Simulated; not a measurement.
**Molecular dynamics of C$_{2}$H$_{4}$OS**

input.yaml

```yaml
crystal:
  periodic: [false, false, false]
  atoms:
    - { symbol: S, position_ang: [-1.660146, 0.64822, -0.564748] }
    - { symbol: C, position_ang: [0.118157, 0.441021, -0.401594] }
    - { symbol: C, position_ang: [0.824621, -0.83528, -0.148217] }
    - { symbol: O, position_ang: [0.578802, 0.517138, 1.003744] }
    - { symbol: H, position_ang: [-1.991451, -0.502313, 0.088637] }
    - { symbol: H, position_ang: [0.594819, 1.204336, -1.049926] }
    - { symbol: H, position_ang: [1.538844, 0.072673, 0.820975] }
    - { symbol: H, position_ang: [0.088554, -1.602995, 0.195329] }
basis:
  gaussian: { orbitals: def2-SVP }
hamiltonian:
  xc: pbe
  dispersion: d4
md:
  timestep: 0.5
  n_steps: 200
  ensemble: nve
  temperature: 300.0
  initial_velocities: maxwell_boltzmann
  seed: 10402
```

Command:

```bash
$ dft run input.yaml --threads 1 --pin off --max-ram 2048MiB --backend cpu --events-out ev --progress --plain --runs-dir out
```

It starts at the highest image of a converged band, a first-order saddle point between two minima.

Output, in part (step lines, the closing report, with atoms numbered from 0):

```
md step     0: t =     0.00 fs  T =   300.0 K  F+E_penalty+E_count = -15001.03609556 eV  E_kin = 0.232668 eV  conserved = -15000.80342756 eV  (29 SCF iters)
md step     1: t =     0.50 fs  T =   292.9 K  F+E_penalty+E_count = -15001.03045432 eV  E_kin = 0.227142 eV  conserved = -15000.80331244 eV  (33 SCF iters)
md step     2: t =     1.00 fs  T =   273.5 K  F+E_penalty+E_count = -15001.01516513 eV  E_kin = 0.212095 eV  conserved = -15000.80307027 eV  (33 SCF iters)
md step     3: t =     1.50 fs  T =   246.5 K  F+E_penalty+E_count = -15000.99394278 eV  E_kin = 0.191165 eV  conserved = -15000.80277818 eV  (33 SCF iters)
md step     4: t =     2.00 fs  T =   217.7 K  F+E_penalty+E_count = -15000.97135222 eV  E_kin = 0.168846 eV  conserved = -15000.80250633 eV  (33 SCF iters)
md step     5: t =     2.50 fs  T =   192.6 K  F+E_penalty+E_count = -15000.95168764 eV  E_kin = 0.149381 eV  conserved = -15000.80230671 eV  (33 SCF iters)
md step     6: t =     3.00 fs  T =   175.2 K  F+E_penalty+E_count = -15000.93812184 eV  E_kin = 0.135911 eV  conserved = -15000.80221087 eV  (33 SCF iters)
md step     7: t =     3.50 fs  T =   167.6 K  F+E_penalty+E_count = -15000.93217893 eV  E_kin = 0.129947 eV  conserved = -15000.80223210 eV  (33 SCF iters)
[... lines left out ...]
Total energy: -15000.89647608 eV, -551.2727775230 hartree
Atom 0 at    -1.629652     0.649033    -0.555236 Å, force    -1.019107     1.077217    -0.955031 eV/Å
Atom 1 at     0.106471     0.408631    -0.407670 Å, force     0.913821    -0.360263    -0.110430 eV/Å
Atom 2 at     0.833690    -0.875753    -0.193144 Å, force     0.911356     1.175017    -0.662423 eV/Å
Atom 3 at     0.541218     0.483772     1.002653 Å, force     0.020837     0.147169     0.191628 eV/Å
Atom 4 at    -2.050532    -0.264232     0.330698 Å, force     0.108940    -0.591009     0.353056 eV/Å
Atom 5 at     0.654415     1.188888    -0.991566 Å, force    -0.507820    -0.062600    -0.164863 eV/Å
Atom 6 at     1.275532     1.129873     0.934859 Å, force     0.380255    -0.380097     0.452423 eV/Å
Atom 7 at     0.009175    -1.510878     0.103558 Å, force    -0.808282    -1.005433     0.895640 eV/Å
Dipole moment:    -0.094456     0.410435     0.167401 e Å
```

The steps, from the saved trajectory:

```csv
time (fs),T (K),potential energy less start (eV),conserved less start (meV/atom)
0.0,300,0.000,0.00
3.0,175,0.098,0.15
6.0,194,0.083,0.02
9.0,110,0.149,0.17
12.0,219,0.063,0.04
15.0,211,0.070,0.13
18.0,284,0.012,0.04
21.0,271,0.023,0.10
24.0,298,0.002,0.09
27.0,315,-0.011,0.08
30.0,295,0.005,0.09
33.0,290,0.008,0.04
36.0,213,0.068,0.13
39.0,238,0.049,0.05
42.0,165,0.105,0.12
45.0,191,0.085,0.05
48.0,202,0.077,0.14
51.0,366,-0.051,0.05
54.0,406,-0.081,0.10
57.0,406,-0.082,0.05
60.0,299,0.002,0.12
63.0,271,0.023,0.06
66.0,189,0.087,0.12
69.0,195,0.082,0.08
72.0,205,0.074,0.10
75.0,267,0.026,0.06
78.0,253,0.037,0.10
81.0,226,0.059,0.10
84.0,239,0.048,0.09
87.0,304,-0.003,0.07
90.0,355,-0.042,0.06
93.0,291,0.008,0.09
96.0,195,0.083,0.10
99.0,139,0.126,0.09
```

The run went to its last step. The conserved energy stayed within 0.18 meV per atom of its start (net change 0.13 meV per atom), so the integration is sound. A run of 0.1 ps of so small a system gives no equilibrium averages. The orbitals stay closed-shell, which can raise the energy where a bond breaks towards radicals; this wasn't checked here.

The step under study would form O4–H7 and break C3–H7. These pairs go: O4–H7 1.07 → 0.98 Å, C3–H7 1.51 → 2.34 Å. In the last frame they stand as after the step (other bonds may differ from the relaxed reactants and products). It ends as one piece, C2H4OS. Pairs count as bonded within 1.25 times the sum of covalent radii (0.12 Å more for H–H).

Last frame:

```xyz
8
Properties=species:S:1:pos:R:3
S -1.630 0.649 -0.555
C 0.106 0.409 -0.408
C 0.834 -0.876 -0.193
O 0.541 0.484 1.003
H -2.050 -0.264 0.331
H 0.654 1.189 -0.992
H 1.276 1.130 0.935
H 0.009 -1.511 0.104
```

Run time: 5.9 min on 1 thread of Arm Neoverse V2 (shared host), peak memory 0.25 GiB.
